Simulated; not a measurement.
Input (MP2/def2-TZVP):

Input:
```yaml
crystal:
  periodic: [false, false, false]
  atoms:
    - {symbol: O, position_ang: [1.20658869, 0.36799909, 0.00068002]}
    - {symbol: C, position_ang: [0.00698858, 0.45955660, 0.00422978]}
    - {symbol: H, position_ang: [-0.47792835, 1.45963378, 0.01456184]}
    - {symbol: C, position_ang: [-0.93985031, -0.70428260, -0.00438795]}
    - {symbol: H, position_ang: [-0.39648042, -1.64711033, -0.01432287]}
    - {symbol: H, position_ang: [-1.58858758, -0.65218542, 0.87499826]}
    - {symbol: H, position_ang: [-1.59254277, -0.63597468, -0.87972837]}
basis:
  gaussian:
    orbitals: def2-TZVP
magnetization: {spin_polarized: false}
correlation: {method: mp2, electrons: outside_noble_gas}
relax: {f_tol: 0.003, max_steps: 100}
```

End of the output:

```
877 factors; integrals over basis functions are off by at most 3.0e-4 eV
mean field: 0.22 GiB planned
mean field -4162.76934594 eV, -152.9789518370 hartree, gradient 4.1e-6 eV, S^2 0.000000; 0 other end points of the search recorded, 0 dependent functions left out
3 core orbitals not correlated
reference -4162.76934594 eV, -152.9789518370 hartree; 9, 9 occupied and 105, 105 virtual orbitals, 877 factors
densities: 0.23 GiB planned
second order -15.10979435 eV of doubles, -0.00000000 eV of singles
the calculation of the forces begins
relax step   5: F+E_penalty+E_count = -4177.87914030 eV  Δ(F+E_penalty+E_count) = -3.315e-6 eV  max|allowed force component| = 1.545e-3 eV/Å  Δτ_max = 0.0008 Å  (27 SCF iters, accepted)
these checks for a lower state are left out or cut short: cluster_reference
integrals: 0.07 GiB planned
877 factors; integrals over basis functions are off by at most 3.0e-4 eV
mean field: 0.22 GiB planned
mean field -4162.76934594 eV, -152.9789518370 hartree, gradient 4.1e-6 eV, S^2 0.000000; 1 other end points of the search recorded, 0 dependent functions left out
3 core orbitals not correlated
reference -4162.76934594 eV, -152.9789518370 hartree; 9, 9 occupied and 105, 105 virtual orbitals, 877 factors
densities: 0.23 GiB planned
second order -15.10979435 eV of doubles, -0.00000000 eV of singles
the calculation of the forces begins
mean field evaluation 64: about -4162.7693 eV, gradient 4.1e-6 eV
Total energy: -4177.87914030 eV, -153.5342265377 hartree
Atom 0 at     1.210597     0.364749     0.000641 Å, force    -0.001545     0.000021     0.000004 eV/Å
Atom 1 at     0.001323     0.460305     0.004249 Å, force     0.001513     0.000207    -0.000001 eV/Å
Atom 2 at    -0.476698     1.459988     0.014562 Å, force     0.000094    -0.000401    -0.000004 eV/Å
Atom 3 at    -0.942277    -0.703473    -0.004375 Å, force     0.000043    -0.000075    -0.000001 eV/Å
Atom 4 at    -0.393922    -1.642943    -0.014290 Å, force     0.000051     0.000303     0.000003 eV/Å
Atom 5 at    -1.588439    -0.653604     0.875432 Å, force    -0.000078    -0.000030     0.000276 eV/Å
Atom 6 at    -1.592396    -0.637385    -0.880189 Å, force    -0.000079    -0.000025    -0.000276 eV/Å
Dipole moment:    -0.563851    -0.049729     0.000812 e Å
Checks for a lower state left out: cluster_reference
```
